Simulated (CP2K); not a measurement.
# C3H4ClF (SMILES F/C=C/CCl): GFN2-xTB

What is the energy change on altering one bond length of C3H4ClF at GFN2-xTB? 

The results are computed with CP2K 2026.2.

1 further run of the same task is left out (set aside as unsound or not needed).

## 1. The structure to begin with

The species is C3H4ClF (9 atoms), meant as a singlet with charge 0. SMILES: `F/C=C/CCl`. The coordinates come from a GFN2-xTB relaxation. This is one conformer, not always the lowest.

Bond lengths: F1–C2 1.338 Å, C2–C3 1.321 Å, C3–C4 1.483 Å, C4–Cl5 1.802 Å, C2–H6 1.081 Å, C3–H7 1.080 Å, C4–H8 1.089 Å, C4–H9 1.089 Å. Some angles: F1–C2–C3 121.8°, C2–C3–C4 122.9°, C3–C4–Cl5 109.3°, F1–C2–H6 112.1°, C3–C2–H6 126.1°, C2–C3–H7 119.8°, C4–C3–H7 117.2°, C3–C4–H8 111.7°, C3–C4–H9 112.1°, Cl5–C4–H8 106.0°.

## 2. Energy and gradient at GFN2-xTB

The input, run.inp:

```
&global
    project_name run
    run_type ENERGY_FORCE
    print_level MEDIUM
&end
&force_eval
    method Quickstep
    &dft
        &qs
            method XTB
            eps_default 1.0E-10
            &xtb
                gfn_type TBLITE
                &tblite
                    method GFN2
                &end
                check_atomic_charges F
            &end
        &end
        &poisson
            periodic NONE
            poisson_solver ANALYTIC
        &end
        &scf
            scf_guess ATOMIC
            eps_scf 1.0E-07
            max_scf 150
            added_mos 2
            &diagonalization
                algorithm STANDARD
            &end
            &mixing
                method DIRECT_P_MIXING
                alpha 0.4
            &end
            &smear ON
                method FERMI_DIRAC
                electronic_temperature [K] 300
            &end
        &end
        &print
            &moments
                periodic F
                reference COM
                max_moment 1
            &end
            &mo ON
                energies T
                occupation_numbers T
                ndigits 6
                &each
                    qs_scf 0
                &end
                add_last NUMERIC
            &end
            &hirshfeld OFF
            &end
        &end
    &end
    &subsys
        &cell
            abc 19.6 18.8 19.5
            periodic NONE
        &end
        &coord
            UNIT bohr
            F      3.7200960     2.2504370    -2.2029671
            C      1.4563741     1.2170025    -1.7578610
            C      0.9740971    -0.0340340     0.3480120
            C     -1.5256893    -1.1732932     0.9018529
            Cl    -3.0924234     0.6607238     3.3047153
            H      0.1591716     1.5130092    -3.3072097
            H      2.4121598    -0.1896529     1.7887959
            H     -1.3428394    -3.0743765     1.6689872
            H     -2.7609466    -1.1698350    -0.7443253
        &end
        &topology
            &center_coordinates
            &end
        &end
    &end
    &print
        &forces ON
        &end
    &end
&end
```

Command:

```console
OMP_NUM_THREADS=1 cp2k.psmp run.inp > run.out
```

Standard output:

```text
CP2K| version string:                                       CP2K version 2026.2
[...]
 GLOBAL| Method name                                                        CP2K
[...]
 GLOBAL| Run type                                                   ENERGY_FORCE
[...]
                             - Atoms:                                          9
[...]
                             - Spherical basis functions:                     29
[...]
 Number of electrons:                                                         30
[...]
  *** SCF run converged in    17 steps ***
[...]
  Fermi energy:                                                -0.28298651787636
[...]
 TB_DIPOLE| Moment [Debye]         -0.39301843      -1.79687881      -0.97251483
 TB_DIPOLE| Derivative [a.u.]       0.00000000       0.00000000       0.00000000
[...]
 ENERGY| Total FORCE_EVAL ( QS ) energy [hartree]            -17.710112360474888
 FORCES| Atomic forces [hartree/bohr]
 FORCES|   Atom     x               y               z               |f|
 FORCES|      1  3.01980839E-05 -2.05616795E-05 -4.38652540E-05   5.70864909E-05
 FORCES|      2  5.10065472E-05  5.94770834E-05  1.82246751E-04   1.98376081E-04
 FORCES|      3  1.46698330E-04  2.90061472E-06  9.06173618E-05   1.72453820E-04
 FORCES|      4 -2.44017341E-05  2.57965026E-05 -7.41357834E-05   8.22010861E-05
 FORCES|      5 -3.33174199E-05  2.34429875E-05  5.81386967E-06   4.11512480E-05
 FORCES|      6 -7.57385962E-05 -2.65942068E-05 -1.05687455E-04   1.32715579E-04
 FORCES|      7 -1.83317457E-04  4.59295720E-06 -1.58694378E-04   2.42508331E-04
 FORCES|      8 -2.24040610E-05 -7.62055901E-05 -2.43932288E-05   8.30918981E-05
 FORCES|      9  1.11276307E-04  7.15133110E-06  1.28098117E-04   1.69831344E-04
 FORCES| Sum     1.17934091E-16 -8.12609528E-17 -1.14518854E-16
 FORCES| Total atomic force                                       1.83374918E-16
[...]
```

It took 0.42 s on 1 thread of Arm Neoverse N1, shared host; peak memory 0.14 GiB.

## 3. The distorted shape, same level

The input, gas.inp:

```
&global
    project gas
    run_type ENERGY_FORCE
    print_level MEDIUM
&end

&force_eval
    method Quickstep
    &dft
        charge 0
        multiplicity 1
        &qs
            method XTB
            eps_default 1.0E-10
            &xtb
                gfn_type TBLITE
                &tblite
                    method GFN2
                &end
                check_atomic_charges F
            &end
        &end
        &poisson
            periodic NONE
            poisson_solver ANALYTIC
        &end
        &scf
            scf_guess ATOMIC
            eps_scf 1.0E-07
            max_scf 150
            added_mos 2
            &diagonalization
                algorithm STANDARD
            &end
            &mixing
                method DIRECT_P_MIXING
                alpha 0.4
            &end
            &smear ON
                method FERMI_DIRAC
                electronic_temperature [K] 300
            &end
        &end
        &print
            &moments
                periodic F
                reference COM
                max_moment 1
            &end
            &mo ON
                energies T
                occupation_numbers T
                ndigits 6
                &each
                    qs_scf 0
                &end
                add_last NUMERIC
            &end
            &hirshfeld OFF
            &end
        &end
    &end
    &subsys
        &cell
            abc [angstrom] 19.6 18.8 19.5
            periodic NONE
        &end
        &coord
            UNIT bohr
            F      3.5762897     2.2659989    -2.3470455
            C      1.3125679     1.2325644    -1.9019394
            C      0.8302909    -0.0184721     0.2039336
            C     -1.6694956    -1.1577313     0.7577745
            Cl    -3.2362297     0.6762857     3.1606369
            H      0.0153654     1.5285711    -3.4512881
            H      2.4121598    -0.1896529     1.7887959
            H     -1.4866457    -3.0588146     1.5249088
            H     -2.9047528    -1.1542731    -0.8884037
        &end
        &topology
            &center_coordinates
            &end
        &end
    &end
    &print
        &forces ON
        &end
    &end
&end
```

Command:

```console
OMP_NUM_THREADS=1 cp2k.psmp gas.inp > gas.out
```

Standard output:

```text
CP2K| version string:                                       CP2K version 2026.2
[...]
 GLOBAL| Method name                                                        CP2K
[...]
 GLOBAL| Run type                                                   ENERGY_FORCE
[...]
                             - Atoms:                                          9
[...]
                             - Spherical basis functions:                     29
[...]
 Number of electrons:                                                         30
[...]
  *** SCF run converged in    17 steps ***
[...]
  Fermi energy:                                                -0.28230145646849
[...]
 TB_DIPOLE| Moment [Debye]         -0.43316569      -1.79715671      -1.00069416
 TB_DIPOLE| Derivative [a.u.]       0.00000000       0.00000000       0.00000000
[...]
 ENERGY| Total FORCE_EVAL ( QS ) energy [hartree]            -17.704374546771245
 FORCES| Atomic forces [hartree/bohr]
 FORCES|   Atom     x               y               z               |f|
 FORCES|      1  1.35903443E-04  2.34698120E-04 -4.78767549E-04   5.50246599E-04
 FORCES|      2  2.40875705E-03 -8.38007302E-04  3.76933334E-03   4.55107028E-03
 FORCES|      3  3.03181524E-02 -3.51392794E-03  3.06707892E-02   4.32693351E-02
 FORCES|      4  2.37998847E-03  1.83349360E-04  1.73023397E-03   2.94816412E-03
 FORCES|      5 -8.05591026E-05 -4.88421966E-05 -8.42375428E-05   1.26377580E-04
 FORCES|      6 -3.01240926E-04 -2.04777328E-04  7.34909815E-05   3.71592215E-04
 FORCES|      7 -3.50947990E-02  4.11647192E-03 -3.55926874E-02   5.01540591E-02
 FORCES|      8 -1.82162428E-04 -1.51230051E-04 -2.85689647E-05   2.38474033E-04
 FORCES|      9  4.15960075E-04  2.22265425E-04 -5.95860476E-05   4.75368489E-04
 FORCES| Sum     8.85251074E-17 -7.90654434E-17  2.35258319E-16
 FORCES| Total atomic force                                       2.63504299E-16
[...]
```

Wall time 0.42 s (1 thread of Arm Neoverse N1, shared host); peak memory 0.14 GiB.

## 4. What came out

Level: GFN2-xTB.

| quantity | value |
| --- | --- |
| first shape: total energy | -17.71011 Eh |
| first shape: dipole moment (from atomic charges alone) | 2.08 D |
| first shape: HOMO energy | -11.49 eV |
| first shape: LUMO energy | -6.80 eV |
| first shape: HOMO–LUMO gap | 4.69 eV |
| first shape: largest force on an atom | 0.012 eV/Å |
| distorted shape: total energy | -17.70437 Eh |
| distorted shape: dipole moment (from atomic charges alone) | 2.10 D |
| distorted shape: HOMO energy | -11.49 eV |
| distorted shape: LUMO energy | -6.79 eV |
| distorted shape: HOMO–LUMO gap | 4.70 eV |
| distorted shape: largest force on an atom | 2.579 eV/Å |
| energy change with the C3–H7 bond stretched from 1.080 to 1.188 Å | 0.156 eV |

In words: With the C3–H7 bond stretched from 1.080 to 1.188 Å the energy rises by 0.16 eV (15.1 kJ/mol). The dipole (first shape) comes from point charges on the atoms alone, without atomic dipoles, so it is partial. The dipole (distorted shape) comes from point charges on the atoms alone, without atomic dipoles, so it is partial.
